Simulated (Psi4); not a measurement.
# B97-3c/def2-mTZVP (Cholesky decomposition) run of H3O+ (oxonium)

What is the electrostatic solvation energy at fixed shape (C-PCM, toluene) of H3O+ (oxonium) at B97-3c/def2-mTZVP (Cholesky decomposition)? 

Program for the calculation: Psi4 1.11.

8 further runs of the same task are left out: 8 set aside as unsound or not needed.

## 1. Starting point

H3O+: 4 atoms, total charge +1, spin state singlet. SMILES: `[OH3+]`. The coordinates come from a GFN2-xTB relaxation.

Bond lengths: O1–H2 0.983 Å, O1–H3 0.983 Å, O1–H4 0.984 Å. Angles: H2–O1–H3 112.0°, H2–O1–H4 112.0°, H3–O1–H4 112.0°.

## 2. The energy at B97-3c/def2-mTZVP (Cholesky decomposition)

Contents of job.inp:

```
memory 1.6 GB

molecule m {
  1 1
  O      0.196050    -0.061020    -0.056900
  H      0.214230     0.919440     0.016470
  H     -0.413410    -0.366620    -0.765680
  H      0.003130    -0.491800     0.806120
  symmetry c1
  no_reorient
  no_com
}

set reference rks
set scf_type cd

e_tot = energy("b97-3c")
```

On the command line:

```console
psi4 -i job.inp -o job.out -n 1
```

job.out:

```text
[...]
  Running in c1 symmetry.
[...]
  Nuclear repulsion =   13.886771327638634
[...]
  Multiplicity = 1
[...]
  Nalpha       = 5
  Nbeta        = 5
[...]
    Number of basis functions: 33
[...]
   @RKS iter   1:   -76.57171737136026    2.23058e-01   1.78921e-02 DIIS/ADIIS
[...]
   @RKS iter   7:   -76.67760111101913   -8.36962e-10   3.59606e-08 DIIS
[...]
    Orbital Energies [Eh]
    ---------------------
    Doubly Occupied:
       1A    -19.181642     2A     -1.367492     3A     -0.885306
       4A     -0.885213     5A     -0.684724
[...]
  @RKS Final Energy:   -76.67760111101913
   => Energetics <=
    Nuclear Repulsion Energy =             13.8867713276386340
    One-Electron Energy =                -128.4822348532298975
    Two-Electron Energy =                  47.2874620375731851
    DFT Exchange-Correlation Energy =      -9.3604903814177227
    Empirical Dispersion Energy =          -0.0091092415833348
    VV10 Nonlocal Energy =                  0.0000000000000000
    Total Energy =                        -76.6776011110191291
[...]
 Multipole Moments:
 ------------------------------------------------------------------------------------
     Multipole            Electronic (a.u.)      Nuclear  (a.u.)        Total (a.u.)
 ------------------------------------------------------------------------------------
 L = 1.  Multiply by 2.5417464519 to convert [e a0] to [Debye]
 Dipole X            :         -2.8852916            2.5933656           -0.2919259
 Dipole Y            :          0.8980229           -0.8071776            0.0908453
 Dipole Z            :          0.8374060           -0.7526590            0.0847470
 Magnitude           :                                                    0.3172628
[...]
```

Wall time 5.1 s (1 thread of Intel Xeon Platinum 8259CL at 2.50GHz (Skylake/Cascade Lake), shared host); peak memory 0.3 GiB.

## 3. A single-point energy at B97-3c/def2-mTZVP (Cholesky decomposition, C-PCM toluene)

Contents of h3o.xyz:

```xyz
4
H3O
O      0.196050    -0.061020    -0.056900
H      0.214230     0.919440     0.016470
H     -0.413410    -0.366620    -0.765680
H      0.003130    -0.491800     0.806120
```

Contents of run.py:

```python
import psi4

psi4.set_memory('1600 MB')
psi4.set_num_threads(1)
psi4.set_output_file('output.dat', False)

with open('h3o.xyz') as f:
    atoms = ''.join(f.readlines()[2:])
m = psi4.geometry('1 1\n' + atoms + 'symmetry c1\nno_reorient\nno_com')

psi4.set_options(dict(scf_type='cd', pcm=True))
psi4.pcm_helper("""
  Units = Angstrom
  Medium {
    SolverType = CPCM
    Solvent = Toluene
  }
  Cavity {
    Type = GePol
    RadiiSet = UFF
    Scaling = False
    Area = 0.5
    Mode = Implicit
  }
""")

energy_value, wavefunction = psi4.energy('b97-3c', return_wfn=True)
print(f'b97-3c energy: {energy_value:.10f} Eh')
```

On the command line:

```console
python run.py
```

output.dat:

```text
[...]
  Running in c1 symmetry.
[...]
  Nuclear repulsion =   13.886771327638634
[...]
  Multiplicity = 1
[...]
  Nalpha       = 5
  Nbeta        = 5
[...]
    Number of basis functions: 33
[...]
   @RKS iter   1:   -76.65143553820747    1.43602e-01   1.78330e-02 DIIS/ADIIS
[...]
   @RKS iter   7:   -76.75634590220497   -4.46207e-10   3.05439e-08 DIIS
[...]
    Orbital Energies [Eh]
    ---------------------
    Doubly Occupied:
       1A    -19.028703     2A     -1.213923     3A     -0.731740
       4A     -0.731641     5A     -0.533711
[...]
  @RKS Final Energy:   -76.75634590220497
   => Energetics <=
    Nuclear Repulsion Energy =             13.8867713276386340
    One-Electron Energy =                -128.4836575156577112
    Two-Electron Energy =                  47.2885352871115145
    DFT Exchange-Correlation Energy =      -9.3600249210332844
    Empirical Dispersion Energy =          -0.0091092415833348
    VV10 Nonlocal Energy =                  0.0000000000000000
    PCM Polarization Energy =              -0.0788608386807819
    Total Energy =                        -76.7563459022049699
[...]
 Multipole Moments:
 ------------------------------------------------------------------------------------
     Multipole            Electronic (a.u.)      Nuclear  (a.u.)        Total (a.u.)
 ------------------------------------------------------------------------------------
 L = 1.  Multiply by 2.5417464519 to convert [e a0] to [Debye]
 Dipole X            :         -2.9165209            2.5933656           -0.3231553
 Dipole Y            :          0.9078031           -0.8071776            0.1006255
 Dipole Z            :          0.8466431           -0.7526590            0.0939841
 Magnitude           :                                                    0.3512661
[...]
```

Standard output:

```text
b97-3c energy: -76.7563459022 Eh
```

It took 5.4 s on 1 thread of Intel Xeon Platinum 8259CL at 2.50GHz (Skylake/Cascade Lake), shared host; peak memory 0.3 GiB.

## 4. Outcome

Level: B97-3c/def2-mTZVP (Cholesky decomposition).

| quantity | value |
| --- | --- |
| gas phase: total energy | -76.67760 Eh |
| gas phase: HOMO energy | -18.63 eV |
| gas phase: LUMO energy | -7.98 eV |
| gas phase: HOMO–LUMO gap | 10.66 eV |
| C-PCM, toluene: total energy | -76.75635 Eh |
| C-PCM, toluene: HOMO energy | -14.52 eV |
| C-PCM, toluene: LUMO energy | -3.92 eV |
| C-PCM, toluene: HOMO–LUMO gap | 10.60 eV |
| C-PCM, toluene: solvent term in the energy | -207.0 kJ/mol |
| energy change from gas to solvent at fixed shape | -2.143 eV |

The solvent model (C-PCM, toluene) lowers the energy by 2.14 eV (−49 kcal/mol) at the same shape. It holds the electrostatic part alone, without cavity or dispersion terms.
